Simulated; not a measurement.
A run for the program: R-RI-MP2/aug-cc-pVQZ on CH2O2 (SMILES O=CO). Files ending in .json are basis or fitting sets from the Basis Set Exchange.

Input:
```yaml
crystal:
  periodic: [false, false, false]
  atoms:
    - {symbol: O, position_ang: [-0.98048935, -0.80330604, 3.32540415]}
    - {symbol: C, position_ang: [-0.18033714, -0.06523536, 3.85099524]}
    - {symbol: O, position_ang: [0.89271744, 0.45077773, 3.27906640]}
    - {symbol: H, position_ang: [-0.26688179, 0.26505170, 4.89707360]}
    - {symbol: H, position_ang: [0.94792359, 0.11536168, 2.31503779]}
basis:
  gaussian:
    orbitals: aug-cc-pVQZ
    fitting: {mean_field: def2-universal-JKFIT, correlation: aug-cc-pVQZ-RIFIT.json}
magnetization: {spin_polarized: false}
correlation: {method: mp2, electrons: outside_noble_gas}
scf: {lower_state_search: off}
```

Q: Give the final energy of this run.

A: -189.5372 hartree.
